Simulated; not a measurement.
A made-up structure of C$_{3}$HO, doublet:

C1  (-0.212, 1.442, -0.278)
C2  (-0.025, 0.066, -0.025)
C3  (0.424, -1.237, 0.438)
O4  (0.732, -2.457, 0.778)
H5  (-0.919, 2.187, -0.913)
(Å)

It is relaxed with PBE-D4/def2-SVP and then PBE0-D4/def2-TZVP. Atoms count as bonded within 1.22 times the sum of their covalent radii (H–H: 0.88 Å). The end point is not checked to be a true minimum.

(1) Does its bonding change? (Judge from chemistry; the calculation decides.)

Answers

(1) The calculation gives: No: no bond forms or breaks.

Where it ends: The first stage lowers the energy by 1.76 eV in 8 steps. It ends as C₃HO ([CH][C][C][O]):
```xyz
5
angstrom
C -0.1894 1.2875 -0.2477
C -0.0224 0.0588 -0.0226
C 0.3789 -1.1045 0.3908
O 0.6535 -2.1942 0.6946
H -0.8206 1.9524 -0.8151
```

Labels in which every atom is bracketed show which atoms are joined, not bond orders.

For scale, one of the runs: PBE0-D4/def2-TZVP relaxation, 130 basis functions, launched by `dft run in.yaml --threads 2 --pin off --events-out ev --progress --plain --max-ram 4352MiB`. Hardware: 2 CPU threads of an Arm Neoverse V2, shared host. Wall time about 21 s.
